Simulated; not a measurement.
We consider fcc Ag, described by r²SCAN (PAW).

Numerical settings: plane-wave cutoff 600 eV, 28×28×28 k mesh, Fermi–Dirac smearing of a width set by the program, no spin polarisation, scalar-relativistic PAW data made under PBE.

Computed at the level's own relaxed cell.

Hill averages of the elastic tensor: K = 103.1 GPa, G = 29.8 GPa. Volume 17.280 Å³/atom, mean atomic mass 107.868 u.

Question: Work out the density, the sound velocities of a polycrystal and the elastic Debye temperature at this level.

Answer: ρ = 1.66054 × 107.868/17.280 = 10.366 g/cm³. v_l = √[(K + 4G/3)/ρ] = 3.712 km/s and v_t = √(G/ρ) = 1.696 km/s. The mean follows from 3/v_m³ = 1/v_l³ + 2/v_t³: v_m = 1.912 km/s. Θ_D = (ħ/k_B) v_m (6π²/V)^(1/3) = 76.38 K Å s/km × 1.912 × 1.5077 Å⁻¹ = 220 K, counting all atoms of the cell.
